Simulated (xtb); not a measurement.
**NO (nitric oxide) at GFN2-xTB**

Wanted: a structure relaxation of NO (nitric oxide). 

Program for the calculation: xtb 6.7.1 later snapshot.

2 further runs of the same task are left out: 2 set aside as unsound or not needed.

## Step 1: The molecule

The species is NO (2 atoms), meant as a doublet with charge 0. As SMILES, `[N]=O`. All atoms were displaced at random from a relaxed shape. The run starts from this shape.

Bond lengths: N1–O2 1.132 Å.

## Step 2: A structure relaxation at GFN2-xTB

Input file xcontrol:

```
$chrg 0
$spin 1
$opt
   engine=lbfgs
$end
```

Input file mol.coord:

```
$coord
     -0.837205364993      0.201425907624     -0.415985411814  n
      0.958922624680     -0.459543598986      0.540480568904  o
$end
```

The run is started by

```
$ xtb mol.coord --gfn2 -o normal -I xcontrol -P 1 > run.log 2> xtb.err
```

The log of the run:

```text
* xtb version 6.7.1
[...]
          :  # basis functions                   8          :
[...]
          :  # electrons                        11          :
[...]
          :  Hamiltonian                  GFN2-xTB          :
[...]
          :  net charge                          0          :
          :  unpaired electrons                  1          :
[...]
   *** convergence criteria satisfied after 8 iterations ***
[...]
   *** GEOMETRY OPTIMIZATION CONVERGED AFTER 2 CYCLES ***
[...]
   *** convergence criteria satisfied after 3 iterations ***
[...]
         ::                     SUMMARY                     ::
         :::::::::::::::::::::::::::::::::::::::::::::::::::::
         :: total energy              -6.828340983024 Eh    ::
         :: gradient norm              0.000237468789 Eh/a0 ::
         :: HOMO-LUMO gap              0.000000138110 eV    ::
         ::.................................................::
         :: SCC energy                -6.857679029939 Eh    ::
         :: -> isotropic ES            0.001244959040 Eh    ::
         :: -> anisotropic ES          0.001484241421 Eh    ::
         :: -> anisotropic XC          0.007410620287 Eh    ::
         :: -> dispersion             -0.000224192889 Eh    ::
         :: repulsion energy           0.029338046915 Eh    ::
         :: add. restraining           0.000000000000 Eh    ::
         :: total charge              -0.000000000000 e     ::
         :::::::::::::::::::::::::::::::::::::::::::::::::::::
[...]
         6        0.5000           -0.3558897              -9.6843 (HOMO)
         7        0.5000           -0.3558896              -9.6843 (LUMO)
[...]
     #   Z          covCN         q      C6AA      α(0)
     1   7          0.923     0.063    20.085     6.476
     2   8          0.923    -0.063    15.964     5.358
[...]
     #   Z sym  total        # sym  WBO       # sym  WBO       # sym  WBO
 ---------------------------------------------------------------------------
     1   7      2.133 --     2      2.133
     2   8      2.133 --     1      2.133
 ---------------------------------------------------------------------------
[...]
molecular dipole:
                 x           y           z       tot (Debye)
 q only:       -0.116       0.043      -0.062
   full:        0.056      -0.021       0.030       0.170
molecular quadrupole (traceless):
[...]
          | TOTAL ENERGY               -6.828340983024 Eh   |
          | GRADIENT NORM               0.000237468789 Eh/α |
          | HOMO-LUMO GAP               0.000000138110 eV   |
           -------------------------------------------------
[...]
```

Standard error:

```text
normal termination of xtb
```

Wall time 0.026 s (1 thread of Arm Neoverse V1, shared host).

Steps, from the record of the run:

```tsv
step	energy from the first frame kept (eV)
0	0.0000
1	-0.0298
2	-0.0298
3	-0.0298
```

After the run. Bond lengths: N1–O2 1.156 Å.

## Step 3: Outcome

At GFN2-xTB:

```
                      quantity         value
       total energy at the end   -6.82834 Eh
                 dipole moment        0.17 D
   HOMO energy (partly filled)      -9.68 eV
                   LUMO energy      -9.68 eV
                   bond length       1.156 Å
             dispersion energy  -0.59 kJ/mol
mean polarisability (D4 model)    11.8 bohr³
```

At the final geometry: Bond lengths: N1–O2 1.156 Å. 
